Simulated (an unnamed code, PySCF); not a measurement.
Molecule: CH6BN2, net charge 0, doublet state. SMILES: [CH2]B(N)N
Coordinates optimised at B3LYP-D3(BJ)/def2-TZVP (unnamed code):
```xyz
10

C     -0.7658    -1.3063    -0.3274
B     -0.0033    -0.0056    -0.0014
N     -0.6367     1.0067     0.7725
N      1.3261     0.1694    -0.4778
H     -1.7800    -1.4968     0.0076
H     -0.3360    -2.1128    -0.9122
H     -0.2063     1.8789     1.0254
H     -1.5731     0.9070     1.1198
H      1.7945    -0.5294    -1.0252
H      1.8859     0.9864    -0.3073
```
Charge 0, spin multiplicity 2.

Wanted: enthalpy of formation at 298 K, in kcal/mol. Conventions: UHF or UKS for open shells; non-relativistic; spin-orbit terms left out; six Cartesian d functions in 6-31G* and its kin unless marked 5d; no dispersion term unless named; valence correlation only. CBS(X,Y): correlation extrapolated as X^-3; Hartree-Fock from the larger set. Ab initio and DFT rows: single points at B3LYP-D3(BJ) geometries (unnamed code), with unscaled harmonic terms from B3LYP/6-31G* (unnamed code) at its own minima, enthalpies of formation by atomisation with measured atoms.

```
species     coefficient  E at M06-2X/6-31G* (5d) (PySCF), Eh  E at B3LYP/def2-TZVPD (unnamed code), Eh  H(298 K) - E, kcal/mol
----------  -----------  -----------------------------------  ----------------------------------  ----------------------
[CH2]B(N)N           +1                           -176.00712                          -176.19350                   55.14
B atom               -1                            -24.63917                           -24.66397                       -
C atom               -1                            -37.82757                           -37.85953                       -
H atom               -6                             -0.49667                            -0.50215                       -
N atom               -2                            -54.56667                           -54.60405                       -
```

The atoms take no thermal term, since their enthalpies of formation at 0 K are used: the result is the sum of coefficient times E, plus the molecule's thermal term, plus number times (enthalpy of formation minus H(298) - H(0)) over the atoms. Measured values of the atoms (G2/97 table in ASE), kcal/mol:

```csv
atom,number,enthalpy of formation of the gas at 0 K,H(298) - H(0) of the element's standard state
B,1,136.20,0.29
C,1,169.98,0.25
H,6,51.63,1.01
N,2,112.53,1.04
```

Coupled cluster (unnamed code) is a level with limits of its own, used here on species with T1 under 0.025 (0.045 for open shells) and stable references: CCSD(T)/CBS(aug-cc-pVTZ,aug-cc-pVQZ). Value to compare with, CCSD(T)/CBS(aug-cc-pVTZ,aug-cc-pVQZ) (unnamed code): -15.3 kcal/mol. 1 Eh = 627.5095 kcal/mol.

Q: Work the quantity out at each level, and compare with CCSD(T)/CBS(aug-cc-pVTZ,aug-cc-pVQZ) (unnamed code).

A: 
- M06-2X/6-31G* (5d): the sum of coefficient times E is -1.42702 Eh, or -895.47 kcal/mol; the thermal terms add 55.14; the atoms' measured terms add 832.34. Result: -8.0 kcal/mol. Its difference against CCSD(T)/CBS(aug-cc-pVTZ,aug-cc-pVQZ) (unnamed code) is 7.3 kcal/mol.
- B3LYP/def2-TZVPD: the sum of coefficient times E is -1.44900 Eh, or -909.26 kcal/mol; the thermal terms add 55.14; the atoms' measured terms add 832.34. Result: -21.8 kcal/mol. Its difference against CCSD(T)/CBS(aug-cc-pVTZ,aug-cc-pVQZ) (unnamed code) is -6.5 kcal/mol.
